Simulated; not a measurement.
Born–Oppenheimer molecular dynamics of C$_{2}$H$_{4}$ClF (8 atoms, charge 0, multiplicity 1). It starts at the highest image of a converged band. Of that band: Neighbouring images differ by up to 1.7 eV, so the band resolves the path poorly. A vibrational analysis at the climbing image gives one clearly imaginary mode, 1461i cm⁻¹: a first-order saddle point.

Method: RKS B3LYP-D4/STO-3G.

* ensemble: NVE (velocity Verlet)
* time step: 0.5 fs
* steps asked: 200
* starting velocities drawn for: 100 K
* seed: 10228

Frames 5 fs apart, positions in Å.

Velocities at 30.0 fs (Å/ps):

```
Cl 0.28 5.24 -14.34
C 1.98 -24.66 25.64
F -2.02 4.61 17.24
H -27.75 -40.66 71.05
C 4.17 3.76 -13.29
H -3.81 1.10 3.45
H -22.35 -4.31 -19.93
H 8.77 21.81 -22.11
```

```xyz
8
Properties=species:S:1:pos:R:3 time_fs=30.0 energy_less_start_eV=-2.084 T=2784
Cl -1.513 -0.868 1.225
C -0.632 -0.119 -0.220
F -0.566 -0.635 -1.628
H -1.258 0.804 -0.338
C 0.966 0.197 0.137
H 1.554 -0.509 -0.474
H 1.204 1.250 -0.100
H 1.163 0.001 1.192
8
Properties=species:S:1:pos:R:3 time_fs=35.0 energy_less_start_eV=-1.285 T=1758
Cl -1.514 -0.851 1.159
C -0.596 -0.213 -0.137
F -0.582 -0.614 -1.521
H -1.284 0.667 -0.056
C 0.961 0.207 0.074
H 1.578 -0.504 -0.499
H 1.102 1.254 -0.239
H 1.223 0.110 1.152
8
Properties=species:S:1:pos:R:3 time_fs=40.0 energy_less_start_eV=-1.635 T=2204
Cl -1.527 -0.862 1.118
C -0.511 -0.206 -0.146
F -0.609 -0.607 -1.396
H -1.011 0.801 -0.119
C 0.936 0.201 0.037
H 1.612 -0.449 -0.545
H 1.010 1.210 -0.412
H 1.289 0.243 1.069
8
Properties=species:S:1:pos:R:3 time_fs=45.0 energy_less_start_eV=-1.510 T=2047
Cl -1.551 -0.895 1.097
C -0.432 -0.080 -0.163
F -0.649 -0.638 -1.317
H -0.752 1.002 -0.257
C 0.963 0.197 0.015
H 1.641 -0.451 -0.550
H 0.992 1.140 -0.543
H 1.343 0.385 1.031
8
Properties=species:S:1:pos:R:3 time_fs=50.0 energy_less_start_eV=-2.284 T=3043
Cl -1.573 -0.930 1.083
C -0.426 0.102 -0.152
F -0.700 -0.702 -1.292
H -0.873 1.123 -0.214
C 1.088 0.213 0.002
H 1.674 -0.607 -0.461
H 1.230 1.134 -0.610
H 1.371 0.482 1.025
8
Properties=species:S:1:pos:R:3 time_fs=55.0 energy_less_start_eV=-1.462 T=1985
Cl -1.588 -0.958 1.071
C -0.471 0.232 -0.163
F -0.746 -0.750 -1.270
H -1.098 1.193 -0.121
C 1.231 0.255 -0.011
H 1.619 -0.767 -0.245
H 1.656 1.064 -0.646
H 1.450 0.498 1.049
8
Properties=species:S:1:pos:R:3 time_fs=60.0 energy_less_start_eV=-0.613 T=890
Cl -1.594 -0.976 1.062
C -0.514 0.261 -0.209
F -0.779 -0.752 -1.234
H -1.158 1.163 -0.131
C 1.320 0.301 -0.007
H 1.512 -0.786 -0.062
H 2.002 0.888 -0.684
H 1.551 0.507 1.048
8
Properties=species:S:1:pos:R:3 time_fs=65.0 energy_less_start_eV=-0.591 T=861
Cl -1.590 -0.982 1.057
C -0.522 0.194 -0.263
F -0.798 -0.712 -1.197
H -1.129 1.176 -0.279
C 1.341 0.324 0.015
H 1.452 -0.774 -0.003
H 2.074 0.683 -0.726
H 1.589 0.663 1.041
8
Properties=species:S:1:pos:R:3 time_fs=70.0 energy_less_start_eV=-1.064 T=1472
Cl -1.578 -0.977 1.058
C -0.489 0.126 -0.263
F -0.807 -0.671 -1.204
H -0.984 1.102 -0.455
C 1.291 0.302 0.045
H 1.516 -0.778 0.117
H 1.889 0.657 -0.838
H 1.526 0.881 0.963
8
Properties=species:S:1:pos:R:3 time_fs=75.0 energy_less_start_eV=-2.097 T=2801
Cl -1.559 -0.961 1.065
C -0.410 0.097 -0.189
F -0.811 -0.662 -1.280
H -0.854 1.140 -0.419
C 1.181 0.246 0.062
H 1.694 -0.708 0.367
H 1.486 0.700 -0.900
H 1.372 1.033 0.817
8
Properties=species:S:1:pos:R:3 time_fs=80.0 energy_less_start_eV=-1.485 T=2014
Cl -1.532 -0.936 1.075
C -0.362 0.056 -0.117
F -0.796 -0.655 -1.372
H -0.717 1.101 -0.109
C 1.051 0.191 0.083
H 1.790 -0.513 0.484
H 1.224 0.608 -0.941
H 1.159 1.104 0.699
8
Properties=species:S:1:pos:R:3 time_fs=85.0 energy_less_start_eV=-1.569 T=2122
Cl -1.499 -0.906 1.089
C -0.440 -0.049 -0.094
F -0.761 -0.624 -1.438
H -0.789 1.016 0.146
C 0.988 0.180 0.107
H 1.779 -0.487 0.472
H 1.292 0.385 -0.940
H 1.012 1.126 0.651
```

Of the whole run (100 fs, mean temperature of the second half 1924 K): The conserved energy stayed within 0.3 meV per atom of its start (net change -0.13 meV per atom), so the integration is sound. The system heated up, since it started high on the potential surface and ran downhill. A run of 0.1 ps of so small a system gives no equilibrium averages. The orbitals stay closed-shell, which can raise the energy where a bond breaks towards radicals; this wasn't checked here. Limits of this set-up: minimal basis.

The run took 4.3 min on 1 thread of Arm Neoverse V1, with other jobs on the host, peak memory 0.19 GiB.
